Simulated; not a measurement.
Nudged elastic band run: BFH4O

The input (input.yaml):

```yaml
crystal:
  periodic: [false, false, false]
  atoms:
    - { symbol: B, position_ang: [-0.168192, -0.412957, -0.032387] }
    - { symbol: O, position_ang: [-0.462213, 0.161283, 1.152675] }
    - { symbol: H, position_ang: [-1.066603, -0.325385, 1.71008] }
    - { symbol: H, position_ang: [0.584866, 0.174666, -0.748717] }
    - { symbol: H, position_ang: [-0.660167, -1.469638, -0.318617] }
    - { symbol: F, position_ang: [0.724225, 2.496518, 1.430128] }
    - { symbol: H, position_ang: [0.261684, 1.697711, 1.454936] }
basis:
  gaussian: { orbitals: def2-SVP }
hamiltonian:
  xc: { name: BHLYP }
neb:
  order_check: false
  images: 5
  f_tol: 0.03
  max_iterations: 60
  final_atoms:
    - { symbol: B, position_ang: [-0.04413258, 0.31242527, -0.07896345] }
    - { symbol: O, position_ang: [-0.07573462, -0.00717041, 1.61497948] }
    - { symbol: H, position_ang: [-0.9687191, 0.1283598, 1.93988728] }
    - { symbol: H, position_ang: [1.12242956, 0.11159733, -0.31824342] }
    - { symbol: H, position_ang: [-0.87058567, -0.48104767, -0.4624063] }
    - { symbol: F, position_ang: [-0.43106878, 1.62201521, -0.10681363] }
    - { symbol: H, position_ang: [0.4814112, 0.63601848, 2.05965804] }
  initial_path:
    images:
      - { positions_ang: [[-0.168192, -0.412957, -0.032387], [-0.462213, 0.161283, 1.152675], [-1.066603, -0.325385, 1.71008], [0.584866, 0.174666, -0.748717], [-0.660167, -1.469638, -0.318617], [0.724225, 2.496518, 1.430128], [0.261684, 1.697711, 1.454936]] }
      - { positions_ang: [[-0.08993995, -0.29316138, -0.00657445], [-0.32214704, 0.14791441, 1.36611161], [-1.02625115, -0.2840633, 1.84289895], [0.76610812, 0.1080048, -0.66278112], [-0.74746123, -1.04641724, -0.4126884], [0.47820902, 2.1729318, 1.0855826], [0.15508224, 1.51698891, 1.4355488]] }
      - { positions_ang: [[-0.01168791, -0.17336576, 0.01923811], [-0.18208108, 0.13454581, 1.57954823], [-0.98589929, -0.2427416, 1.9757179], [0.94735023, 0.04134359, -0.57684523], [-0.83475546, -0.62319647, -0.50675979], [0.23219303, 1.8493456, 0.7410372], [0.04848048, 1.33626682, 1.4161616]] }
      - { positions_ang: [[0.06656414, -0.05357014, 0.04505066], [-0.04201512, 0.12117722, 1.79298484], [-0.94554744, -0.20141989, 2.10853684], [1.12859235, -0.02531761, -0.49090935], [-0.92204969, -0.19997571, -0.60083119], [-0.01382295, 1.5257594, 0.39649179], [-0.05812128, 1.15554474, 1.3967744]] }
      - { positions_ang: [[0.02966523, 0.06842833, 0.00371263], [-0.05325495, 0.07839467, 1.73364972], [-0.95327133, -0.09149333, 2.05232032], [1.12653808, 0.0203207, -0.43335404], [-0.90489501, -0.29366636, -0.55468956], [-0.1529049, 1.55784467, 0.22872332], [0.12172288, 0.98236932, 1.61773561]] }
      - { positions_ang: [[-0.00723367, 0.1904268, -0.03762541], [-0.06449479, 0.03561213, 1.6743146], [-0.96099522, 0.01843324, 1.9961038], [1.12448382, 0.06595901, -0.37579873], [-0.88774034, -0.38735702, -0.50854793], [-0.29198684, 1.58992994, 0.06095484], [0.30156704, 0.8091939, 1.83869683]] }
      - { positions_ang: [[-0.04413258, 0.31242527, -0.07896345], [-0.07573462, -0.00717041, 1.61497948], [-0.9687191, 0.1283598, 1.93988728], [1.12242956, 0.11159733, -0.31824342], [-0.87058567, -0.48104767, -0.4624063], [-0.43106878, 1.62201521, -0.10681363], [0.4814112, 0.63601848, 2.05965804]] }
```

Run as:

```bash
$ dft run input.yaml --threads 1 --pin off --max-ram 2048MiB --backend cpu --events-out ev --progress --plain --runs-dir out
```

Output, in part (warnings, iteration lines, the closing report on the highest movable image, with atoms numbered from 0):

```
NEB end point (image 0): max|allowed force component| = 2.360e-2 eV/Å (the criterion of neb.relax_end_points is 1.000e-2)
NEB end point (image 6): max|allowed force component| = 1.142e-2 eV/Å (the criterion of neb.relax_end_points is 1.000e-2)
NEB iter   1: max|band force component| = 9.073e0 eV/Å  barrier→ = 2.6576 eV  barrier← = 2.9447 eV  Δτ_max = 0.1972 Å  (157 SCF iters)
NEB iter   2: max|band force component| = 3.343e0 eV/Å  barrier→ = 0.9561 eV  barrier← = 1.2433 eV  Δτ_max = 0.1971 Å  (138 SCF iters)
NEB iter   3: max|band force component| = 2.025e0 eV/Å  barrier→ = 1.0688 eV  barrier← = 1.3560 eV  Δτ_max = 0.1975 Å  (131 SCF iters)
NEB iter   4: max|band force component| = 2.864e0 eV/Å  barrier→ = 1.0767 eV  barrier← = 1.3639 eV  Δτ_max = 0.0854 Å  (129 SCF iters)
NEB iter   5: max|band force component| = 1.877e0 eV/Å  barrier→ = 0.6748 eV  barrier← = 0.9620 eV  Δτ_max = 0.1010 Å  (126 SCF iters)
NEB iter   6: max|band force component| = 1.107e0 eV/Å  barrier→ = 0.4463 eV  barrier← = 0.7334 eV  Δτ_max = 0.0750 Å  (124 SCF iters)
NEB iter   7: max|band force component| = 7.209e-1 eV/Å  barrier→ = 0.4632 eV  barrier← = 0.7504 eV  Δτ_max = 0.1018 Å  (124 SCF iters)
NEB iter   8: max|band force component| = 1.131e0 eV/Å  barrier→ = 0.4975 eV  barrier← = 0.7847 eV  CI = image 4  Δτ_max = 0.2000 Å  (126 SCF iters)
NEB iter   9: max|band force component| = 1.700e0 eV/Å  barrier→ = 0.9037 eV  barrier← = 1.1909 eV  CI = image 4  Δτ_max = 0.0882 Å  (129 SCF iters)
NEB iter  10: max|band force component| = 1.813e0 eV/Å  barrier→ = 0.8384 eV  barrier← = 1.1256 eV  CI = image 4  Δτ_max = 0.0439 Å  (125 SCF iters)
NEB iter  11: max|band force component| = 9.091e-1 eV/Å  barrier→ = 0.7685 eV  barrier← = 1.0557 eV  CI = image 4  Δτ_max = 0.0487 Å  (118 SCF iters)
NEB iter  12: max|band force component| = 4.861e-1 eV/Å  barrier→ = 0.7533 eV  barrier← = 1.0405 eV  CI = image 4  Δτ_max = 0.0242 Å  (119 SCF iters)
NEB iter  13: max|band force component| = 1.910e-1 eV/Å  barrier→ = 0.7422 eV  barrier← = 1.0293 eV  CI = image 4  Δτ_max = 0.0123 Å  (123 SCF iters)
NEB iter  14: max|band force component| = 1.065e-1 eV/Å  barrier→ = 0.7409 eV  barrier← = 1.0281 eV  CI = image 4  Δτ_max = 0.0110 Å  (114 SCF iters)
NEB iter  15: max|band force component| = 3.502e-2 eV/Å  barrier→ = 0.7410 eV  barrier← = 1.0281 eV  CI = image 4  Δτ_max = 0.0023 Å  (111 SCF iters)
NEB iter  16: max|band force component| = 1.857e-2 eV/Å  barrier→ = 0.7409 eV  barrier← = 1.0281 eV  CI = image 4  Δτ_max = 0.0000 Å  (210 SCF iters)
Total energy: -5498.89036534 eV, -202.0804936444 hartree
Atom 0 at     0.029678     0.089215     0.128389 Å, force     0.002107    -0.004112     0.017416 eV/Å
Atom 1 at    -0.002066     0.013134     1.622969 Å, force     0.004664     0.004540    -0.003687 eV/Å
Atom 2 at    -0.823642    -0.334732     1.964983 Å, force    -0.003266     0.001049    -0.005188 eV/Å
Atom 3 at     1.103130    -0.141283    -0.340046 Å, force    -0.001607     0.002233    -0.002728 eV/Å
Atom 4 at    -0.981721    -0.265350    -0.406983 Å, force    -0.002429    -0.001002    -0.002181 eV/Å
Atom 5 at    -0.052754     1.719712     0.341272 Å, force    -0.000423     0.009716    -0.009296 eV/Å
Atom 6 at    -0.059024     1.241502     1.337514 Å, force     0.000954    -0.012424     0.005663 eV/Å
Dipole moment:    -0.321581    -0.103272     0.421354 e Å
```

It converged. A vibrational analysis at the climbing image gives one clearly imaginary mode, 1136i cm⁻¹: a first-order saddle point. The orbitals stay closed-shell, which can raise the energy where a bond breaks towards radicals; this wasn't checked here.

Final band (atoms are numbered from 1 in the order of the input):

```json
{"image": "0", "path coordinate (Å)": "0.00", "energy (kcal/mol)": "0.0", "F6–H7 (Å)": "0.92", "B1–F6 (Å)": "3.38", "O2–H7 (Å)": "1.73"}
{"image": "1", "path coordinate (Å)": "0.72", "energy (kcal/mol)": "0.5", "F6–H7 (Å)": "0.92", "B1–F6 (Å)": "3.25", "O2–H7 (Å)": "1.75"}
{"image": "2", "path coordinate (Å)": "1.45", "energy (kcal/mol)": "1.3", "F6–H7 (Å)": "0.92", "B1–F6 (Å)": "2.95", "O2–H7 (Å)": "1.83"}
{"image": "3", "path coordinate (Å)": "2.17", "energy (kcal/mol)": "3.4", "F6–H7 (Å)": "0.93", "B1–F6 (Å)": "2.39", "O2–H7 (Å)": "1.82"}
{"image": "4", "path coordinate (Å)": "2.89", "energy (kcal/mol)": "17.1", "F6–H7 (Å)": "1.11", "B1–F6 (Å)": "1.65", "O2–H7 (Å)": "1.26"}
{"image": "5", "path coordinate (Å)": "3.74", "energy (kcal/mol)": "-6.0", "F6–H7 (Å)": "2.14", "B1–F6 (Å)": "1.37", "O2–H7 (Å)": "0.96"}
{"image": "6", "path coordinate (Å)": "4.59", "energy (kcal/mol)": "-6.6", "F6–H7 (Å)": "2.55", "B1–F6 (Å)": "1.37", "O2–H7 (Å)": "0.96"}
```

Time of the run: 110 s on 1 thread of Arm Neoverse V1, on a shared host, peak memory 0.11 GiB.
